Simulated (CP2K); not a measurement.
# C3H3NO (SMILES C=C(O)C#N): GFN1-xTB

What is the energy change on altering one bond length of C3H3NO at GFN1-xTB? 

The calculation is run with CP2K 2026.2.

5 further runs of the same task are left out: 1 that didn't finish, 4 set aside as unsound or not needed.

### 1 The structure to begin with

C3H3NO has 8 atoms, charge 0, and is taken as a singlet. As SMILES, `C=C(O)C#N`. The coordinates come from a PBE0-D4/def2-TZVP relaxation. This is one conformer, not always the lowest.

Bond lengths: C1–C2 1.329 Å, C2–O3 1.356 Å, C2–C4 1.433 Å, C4–N5 1.152 Å, C1–H6 1.080 Å, C1–H7 1.083 Å, O3–H8 0.961 Å. Angles: C1–C2–O3 122.4°, C1–C2–C4 121.5°, O3–C2–C4 116.1°, C2–C4–N5 177.2°, C2–C1–H6 120.0°, C2–C1–H7 120.4°, C2–O3–H8 110.2°, H6–C1–H7 119.6°.

### 2 Energy and gradient at GFN1-xTB

File molecule.pdb:

```
HETATM    1 C    MOL A   1       0.430   0.325   1.148  1.00  0.00           C
HETATM    2 C    MOL A   1       0.001  -0.184  -0.002  1.00  0.00           C
HETATM    3 O    MOL A   1      -0.158  -1.517  -0.193  1.00  0.00           O
HETATM    4 C    MOL A   1      -0.322   0.655  -1.118  1.00  0.00           C
HETATM    5 N    MOL A   1      -0.595   1.283  -2.044  1.00  0.00           N
HETATM    6 H    MOL A   1       0.542   1.394   1.257  1.00  0.00           H
HETATM    7 H    MOL A   1       0.669  -0.325   1.980  1.00  0.00           H
HETATM    8 H    MOL A   1      -0.474  -1.689  -1.084  1.00  0.00           H
END
```

File gas.inp:

```
&global
  project_name gas
  run_type ENERGY_FORCE
  print_level MEDIUM
&end
&force_eval
  method QUICKSTEP
  &dft
    charge 0
    multiplicity 1
    &qs
      method XTB
      eps_default 1.0E-10
      &xtb
        gfn_type TBLITE
        &tblite
          method GFN1
        &end
        check_atomic_charges F
      &end
    &end
    &poisson
      periodic NONE
      poisson_solver ANALYTIC
    &end
    &scf
      scf_guess ATOMIC
      eps_scf 1.0E-06
      max_scf 150
      added_mos 4
      &diagonalization
        algorithm STANDARD
      &end
      &mixing
        method DIRECT_P_MIXING
        alpha 0.4
      &end
      &smear ON
        method FERMI_DIRAC
        electronic_temperature [K] 300
      &end
    &end
    &print
      &moments
        periodic F
        reference COM
        max_moment 1
      &end
      &mo ON
        energies T
        occupation_numbers T
        ndigits 6
        &each
          qs_scf 0
        &end
        add_last NUMERIC
      &end
      &hirshfeld OFF
      &end
    &end
  &end
  &subsys
    &cell
      abc [angstrom] 11.3 13.1 14
      periodic NONE
    &end
    &topology
      coord_file_name molecule.pdb
      coord_file_format PDB
      conn_file_format OFF
      &center_coordinates
      &end
    &end
  &end
  &print
    &forces ON
    &end
  &end
&end
```

Run with:

```console
$ OMP_NUM_THREADS=1 cp2k.psmp gas.inp > gas.out
```

The log of the run, shortened:

```text
CP2K| version string:                                       CP2K version 2026.2
[...]
 GLOBAL| Method name                                                        CP2K
[...]
 GLOBAL| Run type                                                   ENERGY_FORCE
[...]
                             - Atoms:                                          8
[...]
                             - Spherical basis functions:                     26
[...]
 Number of electrons:                                                         26
[...]
  *** SCF run converged in    13 steps ***
[...]
  Fermi energy:                                                -0.32882764063166
[...]
 TB_DIPOLE| Moment [Debye]          0.15405463      -0.57069489       0.56161940
 TB_DIPOLE| Derivative [a.u.]       0.00000000       0.00000000       0.00000000
[...]
 ENERGY| Total FORCE_EVAL ( QS ) energy [hartree]            -15.778317769284984
 FORCES| Atomic forces [hartree/bohr]
 FORCES|   Atom     x               y               z               |f|
 FORCES|      1  1.65512535E-03  8.24501450E-04  4.68831230E-03   5.03979313E-03
 FORCES|      2 -6.56801553E-04  2.32951736E-03 -2.35552566E-03   3.37735704E-03
 FORCES|      3  1.06415385E-03 -1.46015872E-04  3.09661211E-03   3.27761356E-03
 FORCES|      4 -1.61830820E-03 -6.52564746E-04 -4.57281605E-03   4.89442630E-03
 FORCES|      5  8.07670327E-04  9.53710613E-06  2.33797589E-03   2.47357101E-03
 FORCES|      6  5.67038500E-04 -2.23596396E-03  2.08691718E-03   3.11067369E-03
 FORCES|      7  5.52202210E-05  3.08390781E-03 -4.65617981E-04   3.11934877E-03
 FORCES|      8 -1.87409850E-03 -3.21291915E-03 -4.81585779E-03   6.08502924E-03
 FORCES| Sum     2.47198095E-17  4.64905892E-16 -4.05057932E-16
 FORCES| Total atomic force                                       6.17106543E-16
[...]
```

Wall time 0.95 s (1 thread of Intel Xeon Platinum 8488C (Sapphire Rapids), shared host); peak memory 0.19 GiB.

### 3 The distorted shape, same level

File molecule.pdb:

```
HETATM    1 C    MOL A   1       0.382   0.455   0.982  1.00  0.00           C
HETATM    2 C    MOL A   1      -0.047  -0.054  -0.168  1.00  0.00           C
HETATM    3 O    MOL A   1      -0.206  -1.387  -0.359  1.00  0.00           O
HETATM    4 C    MOL A   1      -0.370   0.785  -1.284  1.00  0.00           C
HETATM    5 N    MOL A   1      -0.643   1.413  -2.210  1.00  0.00           N
HETATM    6 H    MOL A   1       0.494   1.523   1.091  1.00  0.00           H
HETATM    7 H    MOL A   1       0.669  -0.325   1.980  1.00  0.00           H
HETATM    8 H    MOL A   1      -0.522  -1.559  -1.250  1.00  0.00           H
END
```

File qs.inp:

```
&GLOBAL
  PROJECT_NAME qs
  RUN_TYPE ENERGY_FORCE
  PRINT_LEVEL MEDIUM
&END GLOBAL

&FORCE_EVAL
  METHOD Quickstep
  &DFT
    CHARGE 0
    MULTIPLICITY 1
    # Quickstep
    &QS
      METHOD XTB
      EPS_DEFAULT 1.0E-10
      &XTB
        GFN_TYPE TBLITE
        &TBLITE
          METHOD GFN1
        &END TBLITE
        CHECK_ATOMIC_CHARGES F
      &END XTB
    &END QS
    # isolated system
    &POISSON
      PERIODIC NONE
      POISSON_SOLVER ANALYTIC
    &END POISSON
    &SCF
      SCF_GUESS ATOMIC
      EPS_SCF 1.0E-06
      MAX_SCF 150
      ADDED_MOS 4
      &DIAGONALIZATION
        ALGORITHM STANDARD
      &END DIAGONALIZATION
      &MIXING
        METHOD DIRECT_P_MIXING
        ALPHA 0.4
      &END MIXING
      &SMEAR ON
        METHOD FERMI_DIRAC
        ELECTRONIC_TEMPERATURE [K] 300
      &END SMEAR
    &END SCF
    &PRINT
      &MOMENTS
        PERIODIC F
        REFERENCE COM
        MAX_MOMENT 1
      &END MOMENTS
      &MO ON
        ENERGIES T
        OCCUPATION_NUMBERS T
        NDIGITS 6
        &EACH
          QS_SCF 0
        &END EACH
        ADD_LAST NUMERIC
      &END MO
      &HIRSHFELD OFF
      &END HIRSHFELD
    &END PRINT
  &END DFT
  &SUBSYS
    &CELL
      ABC [angstrom] 11.3 13.1 14.2
      PERIODIC NONE
    &END CELL
    &TOPOLOGY
      COORD_FILE_NAME molecule.pdb
      COORD_FILE_FORMAT PDB
      CONN_FILE_FORMAT OFF
      &CENTER_COORDINATES
      &END CENTER_COORDINATES
    &END TOPOLOGY
  &END SUBSYS
  # extra output
  &PRINT
    &FORCES ON
    &END FORCES
  &END PRINT
&END FORCE_EVAL
```

Run with:

```console
$ OMP_NUM_THREADS=1 cp2k.psmp -i qs.inp > qs.out 2>&1
```

The log of the run, shortened:

```text
CP2K| version string:                                       CP2K version 2026.2
[...]
 GLOBAL| Method name                                                        CP2K
[...]
 GLOBAL| Run type                                                   ENERGY_FORCE
[...]
                             - Atoms:                                          8
[...]
                             - Spherical basis functions:                     26
[...]
 Number of electrons:                                                         26
[...]
  *** SCF run converged in    13 steps ***
[...]
  Fermi energy:                                                -0.32880755742056
[...]
 TB_DIPOLE| Moment [Debye]          0.14563125      -0.55616302       0.53373494
 TB_DIPOLE| Derivative [a.u.]       0.00000000       0.00000000       0.00000000
[...]
 ENERGY| Total FORCE_EVAL ( QS ) energy [hartree]            -15.757883694929486
 FORCES| Atomic forces [hartree/bohr]
 FORCES|   Atom     x               y               z               |f|
 FORCES|      1  1.66315063E-02 -4.20096062E-02  5.71537340E-02   7.28557707E-02
 FORCES|      2  1.09130992E-03 -6.53299646E-04  3.36704306E-03   3.59926892E-03
 FORCES|      3  7.75936701E-04 -4.53505555E-04  2.31228502E-03   2.48080774E-03
 FORCES|      4 -1.27588484E-03  1.91440501E-05 -3.69103855E-03   3.90538272E-03
 FORCES|      5  8.03701396E-04 -1.59034425E-04  2.35700547E-03   2.49533618E-03
 FORCES|      6  1.55297184E-03 -3.37580257E-03  5.20984162E-03   6.39923544E-03
 FORCES|      7 -1.76806554E-02  4.99378375E-02 -6.18400260E-02   8.14283857E-02
 FORCES|      8 -1.89888586E-03 -3.30573316E-03 -4.86884468E-03   6.18379235E-03
 FORCES| Sum    -1.77809156E-17 -2.07733136E-16  6.15826834E-16
 FORCES| Total atomic force                                       6.50162984E-16
[...]
```

Wall time 0.92 s (1 thread of Intel Xeon Platinum 8488C (Sapphire Rapids), shared host); peak memory 0.19 GiB.

### 4 What came out

Level: GFN1-xTB.

```
                                                         quantity         value
                                        first shape: total energy  -15.77832 Eh
           first shape: dipole moment (from atomic charges alone)        0.82 D
                                         first shape: HOMO energy     -12.05 eV
                                         first shape: LUMO energy      -8.05 eV
                                       first shape: HOMO–LUMO gap       4.00 eV
                            first shape: largest force on an atom    0.313 eV/Å
                                    distorted shape: total energy  -15.75788 Eh
       distorted shape: dipole moment (from atomic charges alone)        0.78 D
                                     distorted shape: HOMO energy     -12.04 eV
                                     distorted shape: LUMO energy      -8.05 eV
                                   distorted shape: HOMO–LUMO gap       3.99 eV
                        distorted shape: largest force on an atom    4.187 eV/Å
energy change with the C1–H7 bond stretched from 1.083 to 1.299 Å      0.556 eV
```

**Reading.** With the C1–H7 bond stretched from 1.083 to 1.299 Å the energy rises by 0.56 eV (12.8 kcal/mol). The first shape isn't relaxed at this level, so the change isn't measured from a minimum. The largest force (first shape) is 0.31 eV/Å: the shape isn't a stationary point for this species at this level. The dipole (first shape) comes from point charges on the atoms alone, without atomic dipoles, so it is partial. The dipole (distorted shape) comes from point charges on the atoms alone, without atomic dipoles, so it is partial.
